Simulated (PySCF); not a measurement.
Gas-phase reaction: 5 t-C2H2Cl2 → 5 CCl2 + C3H4 (propyne) + 2 CH3

Energies from PySCF, thermal terms from the rigid-rotor harmonic-oscillator model, ideal gas at 1 bar. † marks an energy on the PBE0/def2-TZVP geometry and frequencies; other levels use their own. MP2 and CCSD(T) freeze the core. 6-31G* has spherical d functions here. Open shells (unrestricted): CH3 (multiplicity 2); the rest are closed-shell singlets. B3LYP is the form with VWN-RPA correlation. MP2 isn't extrapolated to the basis-set limit; its ΔH°(298 K) is 1771.1 kJ in def2-SVP and 1717.1 kJ in def2-TZVPP. CCSD(T) isn't extrapolated to the basis-set limit; its ΔH°(298 K) is 1646.0 kJ in def2-SVP and 1591.5 kJ in def2-TZVPP. The harmonic model lacks anharmonicity and excited electronic states, which grow with temperature; levels with a mode under 35 cm⁻¹ are left out. Warning, large T1 diagnostic: CCl2 (CCSD(T)/def2-SVP†).

| level | ΔE electronic, kJ | ΔH°(298 K), kJ | ΔS°(298 K), J/K | ΔG°(2000 K), kJ |
|---|---|---|---|---|
| B3LYP/def2-TZVP† | 1618 | 1549 | 509 | 534 |
| BLYP/def2-TZVP† | 1528 | 1460 | 509 | 445 |
| CCSD(T)/def2-SVP† | 1715 | 1646 | 509 | 631 |
| HF/6-31G* | 1600 | 1517 | 521 | 463 |
| MP2/def2-TZVPP† | 1786 | 1717 | 509 | 702 |
| PBE/def2-SVP | 1715 | 1650 | 511 | 636 |
| PBE0/def2-QZVP† | 1709 | 1641 | 509 | 626 |
| r2SCAN/def2-TZVP† | 1639 | 1570 | 509 | 555 |
| LDA/def2-TZVP† | 1884 | 1816 | 509 | 801 |
| ωB97M-V/def2-TZVP† | 1673 | 1604 | 509 | 589 |
ΔH° is lowest at BLYP/def2-TZVP† and highest at LDA/def2-TZVP†. No reference value is set beside these.
